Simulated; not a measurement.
Born–Oppenheimer molecular dynamics of C2H2 + H4N (9 atoms, charge 1, multiplicity 1). It starts from a relaxed structure.

These are results of RKS PBE/def2-SVP, not measurements.

```
ensemble                      : NVE (velocity Verlet)
time step                     : 0.25 fs
steps asked                   : 300
starting velocities drawn for : 400 K
seed                          : 127636
```

First frame:

```xyz
9
Properties=species:S:1:pos:R:3
N 0.065 0.073 -1.385
H 1.020 -0.178 -1.698
H -0.617 -0.587 -1.802
H -0.158 1.033 -1.702
H 0.010 0.021 -0.312
C -0.193 -0.688 1.650
C 0.036 0.511 1.730
H -0.399 -1.755 1.649
H 0.236 1.570 1.870
```

Task: What does the run give?

Result: All steps were run.

```
steps done                                               : 300
time covered                                             : 75 fs
mean temperature over the second half                    : 185 K
spread of the potential energy over the second half      : 4.8 meV per atom
mean potential energy of the second half above the start : 21.6 meV per atom
```

The conserved energy stayed within 0.071 meV per atom of its start (net change 0.056 meV per atom), so the integration is sound. The temperature averaged 0.46 of the 400 K drawn at the start: a run that starts near a minimum puts about half its kinetic energy into the potential. A run of 0.075 ps of so small a system gives no equilibrium averages. Limits of this set-up: the dipole of an ion depends on the origin.

Task: What happens to the structure?

Result: The same pairs are bonded in the first frame and the last. Pairs count as bonded within 1.25 times the sum of covalent radii (0.12 Å more for H–H). Another seed would give other details.

Task: How do temperature and energy run in time?

Result: 
```json
{"time (fs)": "0.0", "T (K)": "400", "potential energy less start (eV)": "0.000", "conserved less start (meV/atom)": "0.00"}
{"time (fs)": "6.2", "T (K)": "159", "potential energy less start (eV)": "0.219", "conserved less start (meV/atom)": "0.05"}
{"time (fs)": "12.5", "T (K)": "159", "potential energy less start (eV)": "0.218", "conserved less start (meV/atom)": "0.06"}
{"time (fs)": "18.8", "T (K)": "204", "potential energy less start (eV)": "0.177", "conserved less start (meV/atom)": "0.03"}
{"time (fs)": "25.0", "T (K)": "318", "potential energy less start (eV)": "0.074", "conserved less start (meV/atom)": "0.02"}
{"time (fs)": "31.2", "T (K)": "108", "potential energy less start (eV)": "0.265", "conserved less start (meV/atom)": "0.07"}
{"time (fs)": "37.5", "T (K)": "163", "potential energy less start (eV)": "0.214", "conserved less start (meV/atom)": "0.05"}
{"time (fs)": "43.8", "T (K)": "193", "potential energy less start (eV)": "0.188", "conserved less start (meV/atom)": "0.02"}
{"time (fs)": "50.0", "T (K)": "255", "potential energy less start (eV)": "0.131", "conserved less start (meV/atom)": "0.03"}
{"time (fs)": "56.2", "T (K)": "143", "potential energy less start (eV)": "0.233", "conserved less start (meV/atom)": "0.06"}
{"time (fs)": "62.5", "T (K)": "196", "potential energy less start (eV)": "0.185", "conserved less start (meV/atom)": "0.02"}
{"time (fs)": "68.8", "T (K)": "181", "potential energy less start (eV)": "0.198", "conserved less start (meV/atom)": "0.02"}
{"time (fs)": "75.0", "T (K)": "173", "potential energy less start (eV)": "0.206", "conserved less start (meV/atom)": "0.06"}
```

Run time: 6.6 min on 1 CPU thread of a shared host.
